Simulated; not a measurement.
# Match the barriers

Saddle point of C2H5FOS, singlet (C₂H₄OS ([CH3][C]([O])[SH]) + HF → C₂H₄OS (C=C(O)S) + HF; bonds formed: H1–F7, O5–H6; bonds broken: H1–C2, H6–F7), PBE0-D4/def2-TZVP structure:

```
atom    x (Å)    y (Å)    z (Å)
  H1   0.4315   0.5773   1.2466
  C2   0.7402  -0.5502   0.5430
  C3  -0.1882  -0.2829  -0.4796
  S4  -1.1577  -1.5415  -1.1569
  O5  -0.4092   0.9224  -0.8784
  H6  -0.0953   1.5257  -0.0711
  F7   0.2290   1.7633   1.2655
  H8   0.7445  -1.5523   0.9541
  H9   1.7326  -0.1414   0.3487
 H10  -2.0275  -0.7202  -1.7716
```

Computed with an electronic-structure code (basis: def2-TZVPP, with def2-QZVPP for the basis limit); correlated methods freeze the cores. Extrapolation: Hartree–Fock as exp(−7.88 √X), correlation as X^−2.97. Four methods, as single points on the PBE0-D4 structures, gave these electronic barriers from the start structure: 131.6, 150.8, 181.8, 235.3 kJ/mol.

The methods were, in alphabetical order, BHLYP-D4, HF, PBE-D4, PBE0-D4. Which gave which? (A judgement: the text doesn't fix the answer.)

By the calculation: PBE-D4 131.6; PBE0-D4 150.8; BHLYP-D4 181.8; HF 235.3 kJ/mol. For comparison, CCSD(T) at an estimated basis limit (MP2 extrapolated from triple and quadruple zeta, plus CCSD(T) − MP2 in triple zeta) gives 176.2 kJ/mol.

The T1 diagnostic stays at or below 0.017.

Labels in which every atom is bracketed show which atoms are joined, not bond orders.

For scale, one of the runs: CCSD(T)/def2-TZVPP, 236 basis functions, launched by `dft run in.yaml --threads 4 --pin off --events-out ev --progress --plain --max-ram 9574MiB`. Time: 85 s of wall clock on 4 CPU threads of a Oxide Virtual Turin-like; the host was shared. Peak host memory: 4.6 GiB.
